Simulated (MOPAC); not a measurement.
# CH3NO (formaldoxime): PM6-D3

What is the adiabatic ionisation energy of CH3NO (formaldoxime) at PM6-D3? 

The results are computed with MOPAC 23.2.5.

3 further runs of the same task are left out: 3 set aside as unsound or not needed.

### Step 1. The system as given

CH3NO: 6 atoms, total charge 0, spin state singlet. SMILES: `C=NO`. All atoms were displaced at random from a relaxed shape. The run starts from this shape.

Bond lengths: C1–N2 1.264 Å, N2–O3 1.380 Å, C1–H4 1.083 Å, C1–H5 1.074 Å, O3–H6 0.965 Å. Angles: C1–N2–O3 115.7°, N2–C1–H4 116.2°, N2–C1–H5 123.9°, N2–O3–H6 104.7°, H4–C1–H5 119.9°.

### Step 2. A geometry optimisation at PM6-D3

Contents of run.mop:

```
PM6-D3 EF SINGLET CYCLES=300 MULLIK GNORM=0.01 DISP BONDS AUX(PRECISION=9) THREADS=1
CH3NO optimise

C     -0.639779     0.287795    -0.544723
N     -0.045930    -0.560499     0.179751
O      1.113068    -0.122702     0.787430
H     -1.552944    -0.046418    -1.022231
H     -0.299133     1.296468    -0.688950
H      1.429231    -0.884111     1.288406
```

Launch:

```
$ mopac run.mop
```

run.out:

```text
MOPAC v23.2.5
PM6-D3 CALCULATION RESULTS
[...]
 *  GNORM      - EXIT WHEN GRADIENT NORM DROPS BELOW 0.010
[...]
           Empirical Formula: C H3 N O  =     6 atoms
      MOLECULAR POINT GROUP   :   Cs
[...]
 CYCLE:     1 TIME:   0.008 TIME LEFT:  2.00D  GRAD.:    83.759 HEAT:  4.039355
[...]
 CYCLE:    29 TIME:   0.000 TIME LEFT:  2.00D  GRAD.:     0.026 HEAT:  1.752212
[...]
     SCF FIELD WAS ACHIEVED
[...]
                              SUM =          1.75221 KCAL/MOL = FINAL HEAT OF FORMATION
          TOTAL ENERGY            =       -632.59977 EV
          ELECTRONIC ENERGY       =      -1521.40946 EV
          CORE-CORE REPULSION     =        888.80970 EV
          COSMO AREA              =         78.48 SQUARE ANGSTROMS
          COSMO VOLUME            =         59.32 CUBIC ANGSTROMS
          GRADIENT NORM           =          0.02558          =       0.01044 PER ATOM
          IONIZATION POTENTIAL    =         10.486622 EV
          HOMO LUMO ENERGIES (EV) =        -10.487  0.511
          NO. OF FILLED LEVELS    =          9
          MOLECULAR WEIGHT        =         45.0408         POINT GROUP:  Cs
[...]
                             CARTESIAN COORDINATES
   1    C       -0.638863344     0.291405495    -0.541633401
   2    N       -0.045820537    -0.591690371     0.190123408
   3    O        1.115182632    -0.109352028     0.784462375
   4    H       -1.562079900     0.001733669    -1.049530425
   5    H       -0.326256373     1.320556034    -0.722935609
   6    H        1.453496135    -0.905726665     1.312182307
           Empirical Formula: C H3 N O  =     6 atoms
      MOLECULAR POINT GROUP   :   Cs
[...]
              NET ATOMIC CHARGES AND DIPOLE CONTRIBUTIONS
  ATOM NO.   TYPE          CHARGE      No. of ELECS.   s-Pop       p-Pop
    1          C          -0.257325        4.2573     1.13131     3.12602
    2          N          -0.038835        5.0388     1.74864     3.29020
    3          O          -0.386561        6.3866     1.87605     4.51051
    4          H           0.188935        0.8111     0.81107
    5          H           0.173050        0.8270     0.82695
    6          H           0.320736        0.6793     0.67926
 DIPOLE           X         Y         Z       TOTAL
 POINT-CHG.    -0.722    -0.343    -0.354     0.874
 HYBRID         0.446     0.686     0.039     0.819
 SUM           -0.276     0.343    -0.316     0.542
[...]
 * JOB ENDED NORMALLY *
[...]
```

Wall time 0.12 s (1 thread of Arm Neoverse N1, shared host).

Steps, from the record of the run:

```
step  energy from the first frame kept (eV)  largest force (eV/Å)
   0                                 0.0000                2.6734
   2                                -0.0818                0.6411
   4                                -0.0962                0.2234
   6                                -0.0988                0.1213
   8                                -0.0991                0.0385
  10                                -0.0991                0.0084
  12                                -0.0992                0.0090
  14                                -0.0992                0.0015
  16                                -0.0992                0.0016
  18                                -0.0992                0.0012
  20                                -0.0992                0.0008
  22                                -0.0992                0.0007
  24                                -0.0992                0.0130
  26                                -0.0992                0.0006
  28                                -0.0992                0.0006
```

After the run. Bond lengths: C1–N2 1.291 Å, N2–O3 1.391 Å, C1–H4 1.093 Å, C1–H5 1.091 Å, O3–H6 1.013 Å. Angles: C1–N2–O3 112.9°, N2–C1–H4 118.0°, N2–C1–H5 127.4°, N2–O3–H6 103.2°, H4–C1–H5 114.5°.

### Step 3. The doublet cation: a structure relaxation at PM6-D3

Contents of calc.mop:

```
PM6-D3 UHF DISP CYCLES=300 CHARGE=1 GNORM=0.05 DOUBLET AUX(PRECISION=6) T=10M THREADS=1
optimise of CH3NO

C -0.638863 1 0.291405 1 -0.541633 1
N -0.045821 1 -0.591690 1 0.190123 1
O 1.115183 1 -0.109352 1 0.784462 1
H -1.562080 1 0.001734 1 -1.049530 1
H -0.326256 1 1.320556 1 -0.722936 1
H 1.453496 1 -0.905727 1 1.312182 1
```

Launch:

```
$ mopac calc.mop
```

calc.out:

```text
MOPAC v23.2.5
PM6-D3 CALCULATION RESULTS
[...]
 *  GNORM      - EXIT WHEN GRADIENT NORM DROPS BELOW 0.050
[...]
           Empirical Formula: C H3 N O  =     6 atoms
      MOLECULAR POINT GROUP   :   Cs
[...]
 CYCLE:     1 TIME:   0.008 TIME LEFT: 10.00M  GRAD.:   101.820 HEAT:  235.9638
[...]
 CYCLE:    44 TIME:   0.000 TIME LEFT: 10.00M  GRAD.:     0.027 HEAT:  217.0050
[...]
     SCF FIELD WAS ACHIEVED
[...]
                              SUM =        217.00498 KCAL/MOL = FINAL HEAT OF FORMATION
          TOTAL ENERGY            =       -623.26720 EV
          ELECTRONIC ENERGY       =      -1510.58058 EV
          CORE-CORE REPULSION     =        887.31338 EV
          COSMO AREA              =         78.85 SQUARE ANGSTROMS
          COSMO VOLUME            =         58.87 CUBIC ANGSTROMS
          GRADIENT NORM           =          0.02738          =       0.01118 PER ATOM
          IONIZATION POTENTIAL    =         17.606947 EV
          ALPHA SOMO LUMO (EV)    =        -17.607 -6.662
          BETA  SOMO LUMO (EV)    =        -18.497 -7.723
          NO. OF ALPHA ELECTRONS  =          9
          NO. OF BETA  ELECTRONS  =          8
          MOLECULAR WEIGHT        =         45.0408         POINT GROUP:  C1
[...]
                             CARTESIAN COORDINATES
   1    C       -0.710840223     0.321119662    -0.521937363
   2    N        0.090473314    -0.420227057     0.112302193
   3    O        1.234753417    -0.374489401     0.707051281
   4    H       -1.542069389    -0.142329917    -1.118936696
   5    H       -0.718157058     1.437712786    -0.561979410
   6    H        1.089377293    -0.564221227     1.751167196
           Empirical Formula: C H3 N O  =     6 atoms
      MOLECULAR POINT GROUP   :   C1
[...]
              NET ATOMIC CHARGES AND DIPOLE CONTRIBUTIONS
  ATOM NO.   TYPE          CHARGE      No. of ELECS.   s-Pop       p-Pop
    1          C          -0.108533        4.1085     1.16429     2.94424
    2          N           0.213282        4.7867     1.51625     3.27047
    3          O          -0.023696        6.0237     1.87987     4.14383
    4          H           0.281513        0.7185     0.71849
    5          H           0.267918        0.7321     0.73208
    6          H           0.369517        0.6305     0.63048
 DIPOLE           X         Y         Z       TOTAL
 POINT-CHG.    -1.959     0.878     0.465     2.196
 HYBRID         0.361     0.181     0.434     0.593
 SUM           -1.597     1.059     0.899     2.117
[...]
                    (S**2)  =    0.801808
[...]
 * JOB ENDED NORMALLY *
[...]
```

Wall time 0.18 s (1 thread of Arm Neoverse N1, shared host).

Step by step:

```
step  energy from the first frame kept (eV)  largest force (eV/Å)
   0                                 0.0000                3.0274
   2                                -0.1524                1.1143
   4                                -0.1726                0.1241
   6                                -0.1759                0.1254
   8                                -0.1809                0.0916
  10                                -0.1881                0.0796
  12                                -0.2029                0.1325
  14                                -0.2279                0.2655
  16                                -0.2915                0.5161
  18                                -0.3759                1.4706
  20                                -0.4810                1.7873
  22                                -0.4868                1.0896
  24                                -0.5372                1.7662
  26                                -0.6440                1.4444
  28                                -0.7010                0.7096
  30                                -0.7800                0.5008
  32                                -0.8103                0.3839
  34                                -0.8165                0.1407
  36                                -0.8207                0.1100
  38                                -0.8215                0.0729
  40                                -0.8221                0.0258
  42                                -0.8221                0.0017
  43                                -0.8221                0.0007
```

After the run. Bond lengths: C1–N2 1.263 Å, N2–O3 1.290 Å, C1–H4 1.123 Å, C1–H5 1.117 Å, O3–H6 1.071 Å. Angles: C1–N2–O3 140.7°, N2–C1–H4 119.6°, N2–C1–H5 127.5°, N2–O3–H6 108.8°, H4–C1–H5 112.9°.

### Step 4. Results

Level: PM6-D3.

| quantity | value |
| --- | --- |
| run 1, PM6-D3: total energy at the end | -23.24761 Eh |
| run 1, PM6-D3: dipole moment | 0.54 D |
| run 1, PM6-D3: HOMO energy | -10.49 eV |
| run 1, PM6-D3: LUMO energy | 0.51 eV |
| run 1, PM6-D3: HOMO–LUMO gap | 11.00 eV |
| run 1, PM6-D3: dispersion energy | -1.62 kJ/mol |
| run 1, PM6-D3: heat of formation | 1.8 kcal/mol |
| doublet cation: total energy at the end | -22.90465 Eh |
| doublet cation: HOMO energy (over α and β) | -17.61 eV |
| doublet cation: LUMO energy (over α and β) | -7.72 eV |
| doublet cation: dispersion energy | -1.46 kJ/mol |
| doublet cation: heat of formation | 217.0 kcal/mol |
| doublet cation: ⟨S²⟩ | 0.802 |
| adiabatic ionisation energy (to the doublet cation, no zero-point term) | 9.334 eV |

In words: The adiabatic ionisation energy (to the doublet cation, no zero-point term) is 9.33 eV (901 kJ/mol). The optimisation (run 1, PM6-D3) took 28 steps and changed the energy by -0.099 eV. Mulliken charges (run 1, PM6-D3) run from -0.42 on O3 to +0.35 on H6. The optimisation (doublet cation) took 43 steps and changed the energy by -0.822 eV.
